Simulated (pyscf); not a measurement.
PySCF, gas phase, ωB97X-D3(BJ)/def2-SVP geometries. MP2 and CC: frozen core, UHF for open shells. ΔMP2 is the change of the MP2 total energy from the triple- to the quadruple-zeta basis.

Task: Estimate by transition-state theory (the high-pressure limit) the rate constant of `[OH][GaH][PH2]` → `[PH]=[GaH]` + `[OH2]` (singlet surface; H–P, Ga–O broken, H–O formed) at 1200 K, with CCSD(T)/def2-TZVPP + ΔMP2(QZVPP) energies (ideal gas, 1 atm, RRHO with modes under 100 cm⁻¹ raised to 100, one conformer, R ln 2 for rigid chiral ones; no tunnelling).

Result: The electronic barrier is 43.3 kcal/mol and the thermal terms add -0.6, so ΔG‡ = 42.7 kcal/mol. With k_BT/h = 2.50e+13 s⁻¹ and RT = 2.385 kcal/mol, k = 4.2e+05 s⁻¹; so small a molecule is far into fall-off at 1 atm, where the true rate is lower. Wigner's tunnelling factor for 1361i cm⁻¹ would be 1.11. A shift of 1 kcal/mol in the barrier changes k by a factor 1.5. On the product side the descent ends in an adduct with a Ga–O contact, 15.4 kcal/mol under the separated species and 12.7 kcal/mol under the saddle at ωB97X-D3(BJ)/def2-TZVP. What is counted as broken (Ga–O) persists as a longer contact in the product adduct; parting that adduct is a step of its own. HP=GaH lies 17.6 kcal/mol over its isomer H₂P–Ga [singlet], and others may lie lower still (electronic energy, ωB97M-D3(BJ)). One saddle was located; it need not be the lowest between these sides. The CCSD(T) − MP2 part came from the unnamed code, without density fitting, on the same reference. The frozen core leaves the outer d or s,p core shells of the metals and heavy elements correlated in the MP2 and CC values, and def2-TZVPP describes them poorly, which can shift differences by a few kcal/mol. Elements up to Kr have no core potential and no relativistic terms here.
